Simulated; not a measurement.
The first iterations of a band of AlH5OSi (8 atoms, charge 0, multiplicity 1).

Computed with an electronic-structure code, RKS PBE-D4/def2-SVP.

- movable images: 9
- climbing image: yes
- spring: 5.0 eV/Å²
- optimiser: quadratic models (default)
- start path: through a guess of the saddle point
- force threshold: 0.03 eV/Å
- iteration limit: 60
- end points: relaxed

Image 0:

```xyz
8
Properties=species:S:1:pos:R:3
Al 0.592 0.059 -0.335
O 0.211 -0.170 1.320
Si -0.361 -0.476 2.850
H -1.632 -1.283 2.794
H 0.661 -1.248 3.641
H -0.645 0.822 3.560
H 2.097 0.433 -0.697
H -0.578 -0.117 -1.404
```

Image 10:

```xyz
8
Properties=species:S:1:pos:R:3
Al 0.394 -0.575 -0.816
O 0.673 0.480 0.829
Si -0.228 -0.421 2.107
H -1.730 -0.330 2.130
H 0.374 -1.687 2.657
H 0.175 0.617 3.170
H 1.138 1.302 1.081
H -0.451 -1.365 0.571
```

| iteration | highest image above the first end (eV) | largest band force component (eV/Å) |
| --- | --- | --- |
| 1 | 7.604 | 13.719 |
| 2 | 4.324 | 5.168 |
| 3 | 3.450 | 2.452 |
| 4 | 3.112 | 1.227 |
| 5 | 2.940 | 1.138 |
| 6 | 2.809 | 1.526 |
| 7 | 2.660 | 1.864 |
| 8 | 2.656 | 0.985 |
| 9 | 2.775 | 2.272 |
| 10 | 2.843 | 0.861 |
| 11 | 2.904 | 0.416 |

Q: Does the band converge within its limit, and where does its top end?

A: The run converged. It ended after 33 iterations with the highest image 2.833 eV above the first end. Neighbouring images differ by up to 1.2 eV, so the band resolves the path poorly. A vibrational analysis at the climbing image gives one clearly imaginary mode, 1298i cm⁻¹: a first-order saddle point. The orbitals stay closed-shell, which can raise the energy where a bond breaks towards radicals; this wasn't checked here.

Time of the run: 4.4 min on 1 thread of Intel(R) Xeon(R) 6975P-C (Granite Rapids), on a shared host, peak memory 0.18 GiB.
